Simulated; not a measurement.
A run for the program: R-PBE0/def2-TZVPPD on CH6Si (SMILES C[SiH3]). Files ending in .json are basis or fitting sets from the Basis Set Exchange.

Input:
```yaml
crystal:
  periodic: [false, false, false]
  atoms:
    - {symbol: C, position_ang: [-0.48925057, 0.85909422, 4.15423255]}
    - {symbol: Si, position_ang: [-0.12538649, -0.97718365, 4.02994808]}
    - {symbol: H, position_ang: [0.02634910, 1.29753349, 5.01060011]}
    - {symbol: H, position_ang: [-1.55936997, 1.03445658, 4.27894447]}
    - {symbol: H, position_ang: [-0.16382341, 1.38592261, 3.25640474]}
    - {symbol: H, position_ang: [1.32715506, -1.21393064, 3.84926965]}
    - {symbol: H, position_ang: [-0.84298239, -1.57973679, 2.88106844]}
    - {symbol: H, position_ang: [-0.56035250, -1.67408621, 5.26549461]}
basis:
  gaussian:
    orbitals: def2-TZVPPD.json
hamiltonian:
  xc: {name: PBE0}
scf: {lower_state_search: off}
```

Output:

```
Functional definition: PBE0
[...]
these checks for a lower state are left out or cut short: stability, starts, cluster_reference, orbital_swaps, neighbouring_geometries, increment
integrals: 0.07 GiB planned
850 factors; their error is unknown
mean field: 0.76 GiB planned
mean field evaluation 1: about -9003.5404 eV, gradient 4.6e1 eV
mean field evaluation 2: about -9001.6682 eV, gradient 5.0e1 eV
mean field evaluation 4: about -9008.3688 eV, gradient 6.7e-1 eV
mean field evaluation 8: about -9008.3756 eV, gradient 1.3e-2 eV
mean field -9008.37564501 eV, -331.0516988578 hartree, gradient 4.2e-6 eV, S^2 0.000000; 0 other end points of the search recorded, 0 dependent functions left out
reference -9008.37567507 eV, -331.0516999626 hartree; 13, 13 occupied and 174, 174 virtual orbitals, 850 factors
Total energy: -9008.37567507 eV, -331.0516999626 hartree
Checks for a lower state left out: stability, starts, cluster_reference, orbital_swaps, neighbouring_geometries, increment
```

The calculation finished and met its thresholds.

Cost: around 1.3 core-seconds (rough).
